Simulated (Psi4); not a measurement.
**PH (SMILES [PH]) at UCAM-B3LYP/6-31G (sweep point 3)**

What is the energy change on altering one bond length of PH at UCAM-B3LYP/6-31G (sweep point 3)? 

The results are computed with Psi4 1.11.

**1. The molecule**

The species is PH (2 atoms), meant as a triplet with charge 0. As SMILES, `[PH]`. The coordinates come from a GFN2-xTB relaxation.

Bond lengths: P1–H2 1.399 Å.

**2. The energy at UCAM-B3LYP/6-31G (sweep point 3)**

File calc.py:

```python
import psi4

psi4.set_memory(1600000000)
psi4.set_num_threads(1)
psi4.set_output_file('output.dat', False)

m = psi4.geometry("""
0 3
P      0.000000     0.000000     0.000000
H      0.000000     0.000000     1.399070
symmetry c1
""")

psi4.set_options({
    'basis': '6-31G',
    'reference': 'uks',
    'puream': True,
    'scf_type': 'pk',
    'dft_radial_points': 99,
    'dft_spherical_points': 590,
    'maxiter': 150,
})

E = psi4.energy('CAM-B3LYP', molecule=m)
print(f'total energy {E:.8f} hartree = {E * 27.211386:.5f} eV')
```

Launch:

```bash
$ python calc.py
```

output.dat:

```text
[...]
  Running in c1 symmetry.
[...]
  Nuclear repulsion =    5.673524669995068
[...]
  Multiplicity = 3
[...]
  Nalpha       = 9
  Nbeta        = 7
[...]
    Number of basis functions: 15
[...]
   @UKS iter   1:  -341.83530651721605   -4.10281e-01   6.78423e-03 DIIS/ADIIS
[...]
   @UKS iter   7:  -341.84477903980894   -1.11527e-08   4.40983e-07 DIIS
[...]
   @S^2 Observed:                2.002758533E+00
[...]
    Orbital Energies [Eh]
    ---------------------
    Alpha Occupied:
       1A    -77.164328     2A     -6.652785     3A     -4.816872
       4A     -4.816872     5A     -4.810232     6A     -0.717568
       7A     -0.406688     8A     -0.315275     9A     -0.315275
    Alpha Virtual:
      10A      0.113544    11A      0.265380    12A      0.345501
      13A      0.345501    14A      0.345908    15A      0.956982
    Beta Occupied:
       1A    -77.155925     2A     -6.643653     3A     -4.804652
[...]
  @UKS Final Energy:  -341.84477903980894
   => Energetics <=
    Nuclear Repulsion Energy =              5.6735246699950679
    One-Electron Energy =                -483.3933232359960925
    Two-Electron Energy =                 153.8074210103428925
    DFT Exchange-Correlation Energy =     -17.9324014841507768
    Empirical Dispersion Energy =           0.0000000000000000
    VV10 Nonlocal Energy =                  0.0000000000000000
    Total Energy =                       -341.8447790398089410
[...]
 Multipole Moments:
 ------------------------------------------------------------------------------------
     Multipole            Electronic (a.u.)      Nuclear  (a.u.)        Total (a.u.)
 ------------------------------------------------------------------------------------
 L = 1.  Multiply by 2.5417464519 to convert [e a0] to [Debye]
 Dipole X            :          0.0000000            0.0000000            0.0000000
 Dipole Y            :          0.0000000            0.0000000            0.0000000
 Dipole Z            :         -0.9255043            1.3108184            0.3853140
 Magnitude           :                                                    0.3853140
[...]
```

Standard output:

```text
total energy -341.84477904 hartree = -9302.07023 eV
```

Wall time 1.8 s (1 thread of AMD EPYC 9R45 (Zen 5), shared host); peak memory 0.24 GiB.

**3. The distorted shape**

File job.py:

```python
import psi4

psi4.set_memory(1600000000)
psi4.set_num_threads(1)
psi4.core.set_output_file('run.log', False)

geom = psi4.geometry("""
0 3
P      0.000000     0.000000    -0.279830
H      0.000000     0.000000     1.399070
symmetry c1
""")

options = {'basis': '6-31G', 'reference': 'uks', 'puream': True, 'scf_type': 'pk', 'dft_radial_points': 99, 'dft_spherical_points': 590, 'maxiter': 150}
psi4.set_options(options)

E = psi4.energy('cam-b3lyp')
print(f'cam-b3lyp energy: {E:.10f} Eh')
```

Launch:

```bash
$ python job.py
```

run.log:

```text
[...]
  Running in c1 symmetry.
[...]
  Nuclear repulsion =    4.727892167520400
[...]
  Multiplicity = 3
[...]
  Nalpha       = 9
  Nbeta        = 7
[...]
    Number of basis functions: 15
[...]
   @UKS iter   1:  -341.82367474769984   -4.98166e-01   7.02916e-03 ADIIS/DIIS
[...]
   @UKS iter   7:  -341.83517845279113   -1.13609e-07   7.49042e-07 DIIS
[...]
   @S^2 Observed:                2.006653814E+00
[...]
    Orbital Energies [Eh]
    ---------------------
    Alpha Occupied:
       1A    -77.181978     2A     -6.665467     3A     -4.829660
       4A     -4.829660     5A     -4.824148     6A     -0.690753
       7A     -0.388598     8A     -0.318560     9A     -0.318560
    Alpha Virtual:
      10A      0.043418    11A      0.293126    12A      0.341978
      13A      0.341978    14A      0.353066    15A      0.911966
    Beta Occupied:
       1A    -77.173391     2A     -6.656175     3A     -4.817928
[...]
  @UKS Final Energy:  -341.83517845279113
   => Energetics <=
    Nuclear Repulsion Energy =              4.7278921675204000
    One-Electron Energy =                -481.4584243341477077
    Two-Electron Energy =                 152.7794605180741883
    DFT Exchange-Correlation Energy =     -17.8841068042380584
    Empirical Dispersion Energy =           0.0000000000000000
    VV10 Nonlocal Energy =                  0.0000000000000000
    Total Energy =                       -341.8351784527911832
[...]
 Multipole Moments:
 ------------------------------------------------------------------------------------
     Multipole            Electronic (a.u.)      Nuclear  (a.u.)        Total (a.u.)
 ------------------------------------------------------------------------------------
 L = 1.  Multiply by 2.5417464519 to convert [e a0] to [Debye]
 Dipole X            :          0.0000000            0.0000000            0.0000000
 Dipole Y            :         -0.0000000            0.0000000           -0.0000000
 Dipole Z            :         -1.4238525            1.5729971            0.1491446
 Magnitude           :                                                    0.1491446
[...]
```

The script printed:

```text
cam-b3lyp energy: -341.8351784528 Eh
```

Run time: 1.8 s. Hardware: 1 thread of AMD EPYC 9R45 (Zen 5), shared host; peak memory 0.24 GiB.

**4. What came out**

Level: UCAM-B3LYP/6-31G (sweep point 3).

| quantity | value |
| --- | --- |
| first shape: total energy | -341.84478 Eh |
| first shape: dipole moment | 0.98 D |
| first shape: HOMO energy (highest over α and β) | -8.58 eV |
| first shape: LUMO energy (lowest over α and β) | -1.85 eV |
| first shape: ⟨S²⟩ | 2.003 |
| distorted shape: total energy | -341.83518 Eh |
| distorted shape: dipole moment | 0.38 D |
| distorted shape: HOMO energy (highest over α and β) | -8.67 eV |
| distorted shape: LUMO energy (lowest over α and β) | -1.91 eV |
| distorted shape: ⟨S²⟩ | 2.007 |
| energy change with the P1–H2 bond stretched from 1.399 to 1.679 Å | 0.261 eV |

What this shows: With the P1–H2 bond stretched from 1.399 to 1.679 Å the energy rises by 0.26 eV (25.2 kJ/mol). The first shape isn't relaxed at this level, so the change isn't measured from a minimum.
